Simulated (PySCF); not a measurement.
A species of formula C5H7F has this rotational fingerprint, computed with PBE0-D3(BJ)/def2-SVP geometry optimisation, gas phase in PySCF:

```
Rotational constants : A = 6136, B = 3767, C = 2951 MHz
Dipole components    : |μa| = 1.40 D, |μb| = 0.24 D, |μc| = 0.11 D
Inertial defect      : -45.22 u·Å²
κ                    : -0.49
```

Question: Which candidate fits, each taken in the one conformer that was computed?
A. `C/C=C1\C[C@H]1F`
B. `[CH2:1]=[C:2]=[C:3]([CH3:4])[CH2:5][F:6]` with C2–C3–C5–F6 -127°
C. `F[C@H]1[C@H]2CC[C@@H]12`
D. `[C@H]12[C@](C1)(CC2)F`
E. `[CH2:1]=[CH:2][CH:3]([F:4])[CH:5]=[CH2:6]` with C1–C2–C3–F4 1°, C2–C3–C5–C6 121°
F. `CC#C[C@@H](C)F`

Answer: D. It is F[C@@]12CC[C@@H]1C2, an asymmetric top, point group C1. The candidates at the same level (rigid rotor, commonest isotopes):

```json
{"SMILES": "F[C@H]1[C@H]2CC[C@@H]12", "A (MHz)": "6121", "B (MHz)": "3536", "C (MHz)": "3439", "μa (D)": "1.07", "μb (D)": "1.33", "μc (D)": "0.00", "Δ (u·Å²)": "-78.55", "point group": "Cs", "rotor": "near-prolate asymmetric top"}
{"SMILES": "C/C=C1\\C[C@H]1F", "A (MHz)": "9017", "B (MHz)": "1978", "C (MHz)": "1767", "μa (D)": "1.55", "μb (D)": "0.81", "μc (D)": "0.70", "Δ (u·Å²)": "-25.47", "point group": "C1", "rotor": "near-prolate asymmetric top"}
{"SMILES": "C=CC(F)C=C", "A (MHz)": "6770", "B (MHz)": "2479", "C (MHz)": "2138", "μa (D)": "0.00", "μb (D)": "1.41", "μc (D)": "0.58", "Δ (u·Å²)": "-42.15", "point group": "Cs", "rotor": "asymmetric top"}
{"SMILES": "CC#C[C@@H](C)F", "A (MHz)": "8324", "B (MHz)": "1683", "C (MHz)": "1476", "μa (D)": "1.39", "μb (D)": "1.57", "μc (D)": "0.53", "Δ (u·Å²)": "-18.55", "point group": "C1", "rotor": "near-prolate asymmetric top"}
{"SMILES": "C=C=C(C)CF", "A (MHz)": "6119", "B (MHz)": "2218", "C (MHz)": "1767", "μa (D)": "1.14", "μb (D)": "0.20", "μc (D)": "0.99", "Δ (u·Å²)": "-24.41", "point group": "C1", "rotor": "asymmetric top"}
{"SMILES": "F[C@@]12CC[C@@H]1C2", "A (MHz)": "6136", "B (MHz)": "3767", "C (MHz)": "2951", "μa (D)": "1.40", "μb (D)": "0.24", "μc (D)": "0.11", "Δ (u·Å²)": "-45.22", "point group": "C1", "rotor": "asymmetric top"}
```

`C=C=C(C)CF` has B 41 % too low; `F[C@H]1[C@H]2CC[C@@H]12` has C 17 % too high; `CC#C[C@@H](C)F` has B 55 % too low; `C/C=C1\C[C@H]1F` has B 47 % too low; `C=CC(F)C=C` has B 34 % too low. No structure here is proved a minimum.

Time and hardware: 6 timed runs behind this (PBE0-D3(BJ)/def2-SVP geometry optimisation; inputs of 13 atoms) took 17 to 87 s of wall time each (median 49 s), on one thread of various Arm Neoverse processors (where recorded). Some hosts were shared with other jobs.
